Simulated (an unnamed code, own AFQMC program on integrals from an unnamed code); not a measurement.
**Atomization energy of C3H10AlNO, singlet**

```xyz
16

C     0.3236   -1.4701   -0.8952
N     0.0876   -0.6659    0.2762
C     0.1178   -1.4320    1.4941
Al   -0.2071    1.0988    0.1950
C    -0.2411    2.0595   -1.4970
O    -0.4624    1.9834    1.6333
H    -0.4342   -2.2718   -1.0137
H     1.3133   -1.9709   -0.8678
H     0.2949   -0.8566   -1.8099
H     1.0962   -1.9299    1.6542
H    -0.6515   -2.2312    1.5074
H    -0.0667   -0.7892    2.3696
H    -0.5710    3.0989   -1.3445
H    -0.9214    1.5944   -2.2289
H     0.7573    2.0944   -1.9639
H    -0.4582    1.6654    2.5357
```

Atoms in their ground-state spins without spin–orbit coupling (mostly on UHF) minus the molecule (RHF), without zero-point energy. The geometry is a stationary point, not shown to be a minimum.

Basis def2-SVP. Only valence electrons are correlated. The unnamed code and our own AFQMC program on the same integrals; the CISD trial comes from CCSD amplitudes, and released means the phaseless constraint is let go. ± is one standard error of the sampling. The errors of all members are added in quadrature.

No full CI on the walks' own integrals is used here. The released AFQMC energy serves as the reference, which it does only where one determinant dominates, the energy is flat over the last release times and near the phaseless one (40 meV or 2 meV an electron, half that with transition metals). On small molecules, where full CI could be run and the noise was under 10 meV, such values lay within 10 meV of it in 19 cases of 20, a flattering rate, since the rule was set on those same cases; what remains of the bias isn't in the error bar. Each member takes its own surest rung, up to full CI.

The best estimate is CCSD(T) at the basis-set limit (CBS: def2-TZVPP and def2-QZVPP, with their diffuse functions for anions and beside diffuse sets, MP2 extrapolated, CCSD(T) minus MP2 from TZVPP) plus the step from CCSD(T) to AFQMC with the constraint released in def2-SVP. Rows without CBS are in def2-SVP, the functionals in def2-TZVP; B2PLYP and the wave-function rows carry a basis error of their own. Core correlation and relativity beyond core potentials are missing, and ± holds the sampling alone.

Cautions: C₃H₁₀AlNO (singlet): the released value is read at 0.63 1/Eh with a noise of 18 meV, more than in the cases checked, later times being too noisy (meV from the phaseless value at times in 1/Eh: -20 ± 19 at 0.21, -26 ± 16 at 0.42, -5 ± 18 at 0.63, 19 ± 23 at 0.90).

```
level  atomization energy (kJ/mol)
 CCSD                       5700.7
B3LYP                       6003.4
   HF                       4475.5
```

Problem. From these cheaper values, estimate the atomization energy at the level of the best estimate.

Solution. 6071.4 ± 1.8 kJ/mol (best estimate, highest rung released AFQMC).

| level | atomization energy (kJ/mol) | error against the best estimate (kJ/mol) |
| --- | --- | --- |
| MP2 | 5801.3 | -270.2 ± 1.8 |
| CCSD(T) | 5751.5 | -319.9 ± 1.8 |
| ph-AFQMC/CISD | 5756.1 ± 1.1 | -315.3 ± 2.1 |
| released AFQMC | 5755.3 ± 1.8 | -316.1 |
| HF/CBS | 4439.3 | -1632.1 ± 1.8 |
| MP2/CBS | 6145.4 | 74.0 ± 1.8 |
| CCSD(T)/CBS | 6067.6 | -3.9 ± 1.8 |
| PBE | 6110.9 | 39.5 ± 1.8 |
| r2SCAN | 6043.0 | -28.4 ± 1.8 |
| PBE0 | 6017.9 | -53.5 ± 1.8 |
| wB97M-V | 6061.2 | -10.2 ± 1.8 |
| B2PLYP | 5967.5 | -103.9 ± 1.8 |

Correlation beyond CCSD(T) adds 3.9 ± 1.8 kJ/mol. Going to the basis-set limit adds 316.0 kJ/mol at CCSD(T). The perturbative (T) step is worth +50.8 kJ/mol. The functionals spread over 143.4 kJ/mol; wB97M-V comes nearest and B2PLYP is 103.9 kJ/mol too low.

Best estimates are given only where the step beyond CCSD(T) is under 0.3 eV and no member's determinant is very poor (T1 over 0.05, or 0.07 for open shells, ⟨S²⟩ too high by 0.3, two states mixed), so the hardest cases are missing from such tables.

The functionals ran in a triple-zeta set and keep a basis error of their own, a few kJ/mol for each bond in atomization energies and more for double hybrids, so close places among them and the extrapolated levels can swap.

Each member of a difference takes its own highest rung, so a best estimate needn't equal the limit plus the step of one row. Released energies are given only where the last usable release times agree within the noise; a slower fall can still hide under it.

Time and hardware (inputs of 16 atoms), wall time on AMD EPYC 7R13 (Zen 3): CCSD(T)/def2-SVP in the unnamed code, 5.5 s on one NVIDIA H100 GPU, with one thread; PBE/def2-SVP in the unnamed code, 7 s on one thread; PBE0/def2-SVP in the unnamed code, 8.5 s on one thread; B2PLYP/def2-SVP in the unnamed code, 12 s on one thread; wB97M-V/def2-SVP in the unnamed code, 31 s on one thread. Each time covers all that its run computed. The hosts and some GPUs were shared, and the unnamed code was a development build.
